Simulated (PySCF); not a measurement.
A species of formula C3H7NO2 has this rotational fingerprint, computed with PySCF 2.14.0, PBE0-D3(BJ)/def2-SVP geometry optimisation, gas phase:

| Property | Result |
| --- | --- |
| Rotational constants | A = 6651, B = 2427, C = 2276 MHz |
| Dipole components | \|μa\| = 2.87 D, \|μb\| = 1.85 D, \|μc\| = 0.99 D |
| Inertial defect | -62.21 u·Å² |
| κ | -0.93 |

Question: Which candidate fits, each taken in the one conformer that was computed?
A. `[CH3:1][CH:2]([CH3:3])[N+:4](=[O:5])[O-:6]` with C1–C2–N4–O5 -119°
B. `[CH3:1][O:2][CH2:3][C:4]([NH2:5])=[O:6]` with C1–O2–C3–C4 180°, O2–C3–C4–N5 -1°, C3–C4–N5–H 180° and 0°
C. `[CH3:1][CH2:2][CH2:3][N+:4](=[O:5])[O-:6]` with C1–C2–C3–N4 64°, C2–C3–N4–O5 34°

Answer: C. It is CCC[N+](=O)[O-], a near-prolate asymmetric top, point group C1. The candidates at the same level (rigid rotor, commonest isotopes):

| SMILES | A (MHz) | B (MHz) | C (MHz) | μa (D) | μb (D) | μc (D) | Δ (u·Å²) | point group | rotor |
| --- | --- | --- | --- | --- | --- | --- | --- | --- | --- |
| CCC[N+](=O)[O-] | 6651 | 2427 | 2276 | 2.87 | 1.85 | 0.99 | -62.21 | C1 | near-prolate asymmetric top |
| COCC(N)=O | 9184 | 2081 | 1734 | 3.16 | 1.82 | 0.03 | -6.43 | – | near-prolate asymmetric top |
| CC(C)[N+](=O)[O-] | 5192 | 2934 | 2735 | 3.56 | 0.06 | 0.92 | -84.84 | Cs | asymmetric top |

`COCC(N)=O` has A 38 % too high; `CC(C)[N+](=O)[O-]` has A 22 % too low. No structure here is proved a minimum.

Run times: 3 timed runs behind this (PBE0-D3(BJ)/def2-SVP geometry optimisation; inputs of 13 atoms) needed 22 to 73 s of wall time each, on one thread of Intel Xeon Platinum 8259CL or Intel Xeon Platinum 8375C (where recorded). Some hosts were shared with other jobs.
